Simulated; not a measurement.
Input (RI-MP2/cc-pVTZ):
A basis named .json is the Basis Set Exchange file of that set.

Input:
```yaml
crystal:
  periodic: [false, false, false]
  atoms:
    - {symbol: C, position_ang: [0.00080378, -0.02177211, 0.41324146]}
    - {symbol: C, position_ang: [-0.00024699, -0.78565312, -0.85206570]}
    - {symbol: C, position_ang: [-0.00289049, 0.75882242, -0.86330175]}
    - {symbol: C, position_ang: [0.00340449, -0.09814573, 1.74489492]}
    - {symbol: H, position_ang: [-0.90817693, -1.28775662, -1.19152984]}
    - {symbol: H, position_ang: [0.90811688, -1.28467239, -1.19490016]}
    - {symbol: H, position_ang: [0.90395000, 1.25679477, -1.21086112]}
    - {symbol: H, position_ang: [-0.91270055, 1.25370994, -1.20749014]}
    - {symbol: H, position_ang: [0.00238584, 0.94241549, 2.14816769]}
basis:
  gaussian:
    orbitals: cc-pVTZ
    fitting: {mean_field: def2-universal-jkfit, correlation: cc-pVTZ-RIFIT.json}
total_charge: -1
magnetization: {spin_polarized: false}
correlation: {method: mp2, electrons: outside_noble_gas}
```

Output:

```
Functional definition: HF
integrals: 0.14 GiB planned
390 factors; integrals over basis functions are off by at most 9.9e-1 eV
mean field: 0.37 GiB planned
mean field evaluation 1: about -4194.7967 eV, gradient 2.9e1 eV
mean field evaluation 2: about -4197.0639 eV, gradient 1.6e1 eV
mean field evaluation 4: about -4197.8057 eV, gradient 1.4e0 eV
mean field evaluation 8: about -4197.8188 eV, gradient 1.0e-6 eV
mean field -4197.81884979 eV, -154.2669973460 hartree, gradient 1.0e-6 eV, S^2 0.000000; 0 other end points of the search recorded, 0 dependent functions left out
4 core orbitals not correlated
474 factors; their error is unknown
reference -4197.81884979 eV, -154.2669973460 hartree; 11, 11 occupied and 175, 175 virtual orbitals, 474 factors
second order -18.18818565 eV of doubles, -0.00000000 eV of singles
Total energy: -4216.00703544 eV, -154.9354008403 hartree
```
